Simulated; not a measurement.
## How the elastic constant C12 of cubic perovskite BaSnO3 moves with the method

No measured value is used here.

```json
[
 {"level (code)": "LDA", "value (GPa)": "93.2", "cell (Å³/atom)": "13.61"},
 {"level (code)": "PBE", "value (GPa)": "76.3", "cell (Å³/atom)": "14.56"},
 {"level (code)": "PBEsol", "value (GPa)": "84.8", "cell (Å³/atom)": "14.01"},
 {"level (code)": "r²SCAN", "value (GPa)": "91.4", "cell (Å³/atom)": "14.10"},
 {"level (code)": "PBE0", "value (GPa)": "94.2", "cell (Å³/atom)": "13.99"}
]
```

LDA, PBE, PBEsol, r²SCAN, PBE0: the relaxation could not lower the start's symmetry, so the cell can be a saddle point above a distorted one. Each level is taken at its own relaxed cell. Cutoffs differ between the levels. The program's density-functional and Hartree–Fock values are scalar-relativistic unless marked +SOC, with PAW data made under PBE.

The program is a code for electronic structure.
